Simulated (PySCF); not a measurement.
Gas-phase reaction: vinylsilane + C₄H₆ (cyclic) → H₃SiCCH + 2 C₂H₄

Method: PySCF energies (xtb for GFN2) plus ideal-gas RRHO corrections (1 bar). † marks an energy on the PBE0/def2-TZVP geometry and frequencies; other levels use their own. All species are closed-shell singlets. B3LYP is the form with VWN-RPA correlation.

B3LYP/def2-TZVP† gives ΔH°(298 K) = 65 kJ.

Problem. What do GFN2-xTB, PBE0/def2-TZVP, ωB97M-V/def2-TZVP† give?

Solution. GFN2-xTB: 168 kJ; PBE0/def2-TZVP: 125 kJ; ωB97M-V/def2-TZVP†: 99 kJ. For scale, ΔH°(298 K) is 65 kJ at this level, 99 kJ at ωB97M-V/def2-TZVP†, and runs from 43 to 177 kJ over the 20 levels computed.
